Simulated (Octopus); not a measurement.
# A workflow on SiH2O (oxosilane), part 2 of 3

Octopus 16.4.

## Step 3: The response to a field at PZ81 LDA (scalar, in the pseudopotentials, standard potentials, box margin 7 angstrom, extra states 0, frequencies ev (0) eV, grid spacing 0.19 angstrom) (run 2)

geometry.xyz reads:

```xyz
4

O     -0.283200     0.413500     1.469525
Si    -0.006700     0.009800     0.034925
H      0.439900    -1.346000    -0.376175
H     -0.150000     0.922700    -1.128275
```

Command:

```bash
$ OMP_NUM_THREADS=1 octopus > em_resp.log
```

The program printed:

```text
Version                : 16.4
************************** Calculation Mode **************************
Input: [CalculationMode = em_resp]
Input: [SpinComponents = unpolarized]
******************************* Space ********************************
Octopus will run in 3 dimension(s).
Octopus will treat the system as periodic in 0 dimension(s).
Input: [AllElectronType = no]
Input: [PseudopotentialSet = standard]
Reading Coordinates from geometry.xyz
****************************** Species *******************************
  Species 'O'
    type             : pseudopotential
    file format      : PSF
    valence charge   : 6.0
    atomic number    :   8
    form on file     : semilocal
    orbital origin   : calculated
    lmax             : 1
    llocal           : 0
    projectors per l : 1
    total projectors : 1
    application form : kleinman-bylander
    orbitals         :  9
    bound orbitals   :  4
  Species 'Si'
    type             : pseudopotential
    file format      : PSF
    valence charge   : 4.0
    atomic number    :  14
    form on file     : semilocal
    orbital origin   : calculated
    lmax             : 2
    llocal           : 0
    projectors per l : 1
    total projectors : 2
    application form : kleinman-bylander
    orbitals         : 16
    bound orbitals   :  4
  Species 'H'
    type             : pseudopotential
    file format      : PSF
    valence charge   : 1.0
    atomic number    :   1
    form on file     : semilocal
    orbital origin   : calculated
    lmax             : 0
    llocal           : 0
    projectors per l : 1
    total projectors : 0
    application form : local
    orbitals         : 16
    bound orbitals   :  1
***************************** Symmetries *****************************
Symmetry elements : (sigma)
Symmetry group    : Cs
Input: [CurvMethod = curv_affine]
Input: [DerivativesStencil = stencil_star]
Input: [SmearingFunction = semiconducting]
Input: [SymmetrizeDensity = no]
******************************* States *******************************
Total electronic charge  =       12.000
Number of states         =        6
States block-size        =        4
************************** Parallelization ***************************
Info: Octopus will run in *serial*
******************************** Grid ********************************
Simulation Box:
  Type = minimum
  Radius  [A] =   7.000
Main mesh:
  Spacing [A] = ( 0.190, 0.190, 0.190)    volume/point [A^3] =      0.00686
  # inner mesh =     301463
  # total mesh =     383456
  Grid Cutoff [eV] =  1041.634699    Grid Cutoff [Ry] =    76.558745
Input: [StatesPack = yes]
Input: [StatesOrthogonalization = cholesky_serial]
**************************** Theory Level ****************************
Input: [TheoryLevel = kohn_sham]
Exchange-correlation:
  Exchange
    Slater exchange (LDA)
  Correlation
    Perdew & Zunger (Modified) (LDA)
****************************** Hartree *******************************
Input: [DressedOrbitals = no]
The chosen Poisson solver is 'interpolating scaling functions'
Input: [FilterPotentials = filter_TS]
Info: Pseudopotential for O
  Radii for localized parts:
    local part     =  1.3 A
    non-local part =  0.9 A
    orbitals       =  3.8 A
Info: Pseudopotential for Si
  Radii for localized parts:
    local part     =  1.3 A
    non-local part =  1.3 A
    orbitals       =  5.7 A
Info: Pseudopotential for H
  Radii for localized parts:
    local part     =  1.1 A
    non-local part =  0.0 A
    orbitals       =  4.6 A
Input: [RelativisticCorrection = non_relativistic]
Input: [DFTULevel = dft_u_none]
Input: [MagneticConstrain = 0]
****************** Approximate memory requirements *******************
Mesh
  global  :       2.9 MiB
  local   :      11.7 MiB
  total   :      14.6 MiB
States
  real    :      17.6 MiB (par_kpoints + par_states + par_domains)
  complex :      35.1 MiB (par_kpoints + par_states + par_domains)
Info: Generating external potential
      done.
Input: [InteractionTiming = timing_exact]
Info: Octopus initialization completed.
Info: Starting calculation mode.
Input: [EMPerturbationType = electric]
[... 7 lines left out ...]
** Warning:
[... 11 lines left out ...]
** Warning:
[... 9 lines left out ...]
** Warning:
[... 1 line left out ...]
** Warning:
[... 1 line left out ...]
** Warning:
[... 146 lines left out ...]
Info: SCF for response converged in   13 iterations.
[... 157 lines left out ...]
Info: SCF for response converged in   14 iterations.
[... 34 lines left out ...]
SCF Residual:     0.859379E+00 (abs),     0.716149E-01 (rel)
--------------------------------------------
LR SCF Iteration:   4
Frequency:             0.000000 Eta :             0.000000
   ik  ist                norm   iters            residual
    1    1            0.252598      12        0.301163E-02
    1    2            1.154233      12        0.608062E-02
    1    3            1.479112      12        0.777181E-02
    1    4            2.399539      12        0.754545E-02
    1    5            2.419154      15        0.376355E-02
    1    6            1.977055      15        0.790011E-02
SCF Residual:     0.133823E+00 (abs),     0.111519E-01 (rel)
--------------------------------------------
LR SCF Iteration:   5
Frequency:             0.000000 Eta :             0.000000
   ik  ist                norm   iters            residual
    1    1            0.248226      15        0.882256E-04
    1    2            1.144572      15        0.375470E-03
    1    3            1.475160      15        0.552545E-03
    1    4            2.365912      15        0.126243E-02
    1    5            2.391948      16        0.112697E-02
    1    6            1.962725      16        0.617260E-03
SCF Residual:     0.368746E-01 (abs),     0.307289E-02 (rel)
--------------------------------------------
LR SCF Iteration:   6
Frequency:             0.000000 Eta :             0.000000
   ik  ist                norm   iters            residual
    1    1            0.246591      14        0.271703E-04
    1    2            1.146535      14        0.128127E-03
    1    3            1.477201      14        0.152160E-03
    1    4            2.372474      14        0.342886E-03
    1    5            2.411656      17        0.309465E-03
    1    6            1.968919      17        0.113194E-03
SCF Residual:     0.118460E-01 (abs),     0.987168E-03 (rel)
--------------------------------------------
LR SCF Iteration:   7
Frequency:             0.000000 Eta :             0.000000
   ik  ist                norm   iters            residual
    1    1            0.246815      14        0.173101E-04
    1    2            1.145245      14        0.799070E-04
    1    3            1.474709      14        0.110712E-03
    1    4            2.371191      14        0.111523E-03
    1    5            2.407713      24        0.994114E-04
    1    6            1.966987      24        0.685032E-04
SCF Residual:     0.302445E-02 (abs),     0.252038E-03 (rel)
--------------------------------------------
LR SCF Iteration:   8
Frequency:             0.000000 Eta :             0.000000
   ik  ist                norm   iters            residual
    1    1            0.246726      11        0.699829E-05
    1    2            1.145117      11        0.148419E-04
    1    3            1.474678      11        0.159077E-04
    1    4            2.370905      11        0.268028E-04
    1    5            2.407417      14        0.263088E-04
    1    6            1.966949      14        0.855932E-05
SCF Residual:     0.199879E-02 (abs),     0.166566E-03 (rel)
--------------------------------------------
LR SCF Iteration:   9
Frequency:             0.000000 Eta :             0.000000
   ik  ist                norm   iters            residual
    1    1            0.246535      13        0.579519E-05
    1    2            1.144946      13        0.140473E-04
    1    3            1.474710      13        0.162027E-04
    1    4            2.370836      13        0.131802E-04
    1    5            2.407408      14        0.148105E-04
    1    6            1.967023      14        0.180622E-04
SCF Residual:     0.272571E-03 (abs),     0.227143E-04 (rel)
--------------------------------------------
LR SCF Iteration:  10
Frequency:             0.000000 Eta :             0.000000
   ik  ist                norm   iters            residual
    1    1            0.246532      14        0.206159E-05
    1    2            1.144922      14        0.140433E-05
    1    3            1.474674      14        0.194816E-05
    1    4            2.370793      14        0.244976E-05
    1    5            2.407345      39        0.271160E-05
    1    6            1.967001      39        0.124928E-05
SCF Residual:     0.162008E-03 (abs),     0.135006E-04 (rel)
--------------------------------------------
LR SCF Iteration:  11
Frequency:             0.000000 Eta :             0.000000
   ik  ist                norm   iters            residual
    1    1            0.246520      20        0.161222E-05
    1    2            1.144913      20        0.443166E-06
    1    3            1.474656      20        0.650462E-06
    1    4            2.370787      20        0.824256E-06
    1    5            2.407345      35        0.154816E-05
    1    6            1.966992      35        0.767895E-06
SCF Residual:     0.643191E-04 (abs),     0.535992E-05 (rel)
--------------------------------------------
LR SCF Iteration:  12
Frequency:             0.000000 Eta :             0.000000
   ik  ist                norm   iters            residual
    1    1            0.246518      22        0.879331E-06
    1    2            1.144913      22        0.342690E-06
    1    3            1.474663      22        0.533976E-06
    1    4            2.370787      22        0.529870E-06
    1    5            2.407347      32        0.956948E-06
    1    6            1.966997      32        0.497080E-06
SCF Residual:     0.222200E-04 (abs),     0.185167E-05 (rel)
--------------------------------------------
LR SCF Iteration:  13
Frequency:             0.000000 Eta :             0.000000
   ik  ist                norm   iters            residual
    1    1            0.246518       8        0.860841E-06
    1    2            1.144913       8        0.664118E-06
    1    3            1.474661       8        0.881206E-06
    1    4            2.370786       8        0.690486E-06
    1    5            2.407344      11        0.981238E-06
    1    6            1.966995      11        0.574101E-06
SCF Residual:     0.946842E-05 (abs),     0.789035E-06 (rel)
--------------------------------------------
Info: SCF for response converged in   13 iterations.
      Total Hamiltonian applications:    1438
Info: Calculating polarizabilities.
Octopus emitted 3 warnings.
Octopus used 2 experimental features:
  Since you used one or more experimental features, results are likely
  wrong and should not  be considered as valid scientific data.  Check
  or contact the octopus developers for details.
```

It took 71 s on 1 thread of Intel Xeon Platinum 8488C (Sapphire Rapids), shared host; peak memory 0.32 GiB.

Runs 4 to 7 aren't shown in full; the table further down has their settings and results.

[end of part 2 of 3]
